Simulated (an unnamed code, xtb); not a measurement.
## C4H7N: 12 structures ranked

12 gas-phase structures of C4H7N, from a drawn sample of its isomers (lower ones may exist). Each was relaxed with GFN2-xTB; where two conformers were screened, the lower at r2SCAN-D4/def2-SVP//GFN2-xTB is listed:

A. `[H]/N=C/C(=C)C`, a singlet
B. `C=C1C[C@@H]1N`, a singlet
C. `[H]/N=C\C=C\C`, a singlet
D. `C=C[C@@H]1CN1`, a singlet
E. `CC1=N[C@@H]1C`, a singlet
F. `C=C/C=N\C`, a singlet
G. `C[C@@H]1CC=N1`, a singlet
H. `C#C[C@H](C)N`, a singlet
I. `C=NC(=C)C`, a singlet
J. `CCCC#N`, a singlet
K. `N[C@@H]1C=CC1`, a singlet
L. `CC(C)C#N`, a singlet

**Question.** Make a reasoned guess at their ranking by r2SCAN-D4/def2-SVP//GFN2-xTB single-point energy.

**Answer.** Calculated order at r2SCAN-D4/def2-SVP//GFN2-xTB: L (0.0), J (1.8), A (57.0), C (61.8), I (91.2), F (103.7), G (109.2), E (131.2), K (137.6), D (147.0), B (170.5), H (172.0) kJ/mol. Less than 1 kcal/mol parts L and J; B and H, so the order within those pairs means little.

Energies above the lowest of each column, in kJ/mol; the last columns are at r2SCAN-D4/def2-SVP geometries and were run for some of them only (a dash: not run or not comparable):

| structure | GFN2-xTB | HF/STO-3G | r2SCAN-D4/def2-SVP//GFN2-xTB | r2SCAN-D4/def2-SVP | CCSD(T)/def2-SVP + ΔMP2/def2-TZVPP |
| --- | --- | --- | --- | --- | --- |
| L | 0.0 | 0.1 | 0.0 | 0.0 | 0.0 |
| J | 1.8 | 0.0 | 1.8 | 1.7 | 4.4 |
| A | 71.0 | 205.3 | 57.0 | 55.9 | 73.5 |
| C | 64.3 | 198.6 | 61.8 | 60.8 | 80.5 |
| I | 60.4 | 221.9 | 91.2 | 89.8 | 110.4 |
| F | 71.0 | 221.3 | 103.7 | 100.7 | 121.5 |
| G | 55.6 | 124.9 | 109.2 | 109.5 | 128.3 |
| E | 96.6 | 198.2 | 131.2 | – | – |
| K | 97.0 | 205.3 | 137.6 | – | – |
| D | 88.6 | 247.3 | 147.0 | – | – |
| B | 125.2 | 285.8 | 170.5 | – | – |
| H | 133.5 | 252.1 | 172.0 | – | – |

Every level run on L puts it lowest or level with the lowest. Flexible structures stand in one conformer each, not always the lowest. Frequencies (r2SCAN-D4/def2-SVP) were run for A, C, F, G, I, J, L alone. ΔMP2 is the change of the MP2 energy from the smaller to the larger basis.

Over these structures GFN2-xTB departs from r2SCAN-D4/def2-SVP//GFN2-xTB by 20.4 kJ/mol on average once a common shift is removed. The r2SCAN-D4/def2-SVP//GFN2-xTB energy: about 0.66 s on a shared host (unnamed code, xtb 6.7.1).

Hardware used for the timed runs behind this: 4 threads of AMD EPYC 9R14 (Zen 4). The machines were shared with other jobs. The unnamed code was a development build.
